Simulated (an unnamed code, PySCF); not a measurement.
Noncovalent pair: H2O (SMILES O) (first 3 atoms) with H2O (SMILES O); geometry from B3LYP-D3(BJ)/def2-TZVP.
(charge 0, multiplicity 1):
```xyz
6

O     -0.09234     0.24595     0.60455
H      0.77792     0.27314     0.19175
H     -0.55069    -0.49809     0.19859
O      0.26954    -0.36821     3.41193
H      0.10934    -0.09216     2.49524
H     -0.12613     0.31726     3.95810
```

Counterpoise-corrected where a basis set is named; no monomer relaxation. Rows marked so take none.

Rows in 6-31G* carry no dispersion term and start afresh at each structure (6-31G* with six Cartesian d functions).

The values were computed with the unnamed code (Gaussian orbitals); PySCF for 6-31G* rows, the dispersion terms.

Problem. One of these levels gives -5.44 kcal/mol for the interaction energy. Name it.
A. B3LYP/6-31G* (no counterpoise)
B. PBE-D3(BJ)/def2-TZVPPD
C. HF/aug-cc-pVQZ
D. BLYP-D3(BJ)/def2-TZVPPD

Solution. B, PBE-D3(BJ)/def2-TZVPPD. The others give -3.61 (HF/aug-cc-pVQZ), -4.85 (BLYP-D3(BJ)/def2-TZVPPD), -7.43 (B3LYP/6-31G* (no counterpoise))

The unnamed code is a first-principles code.
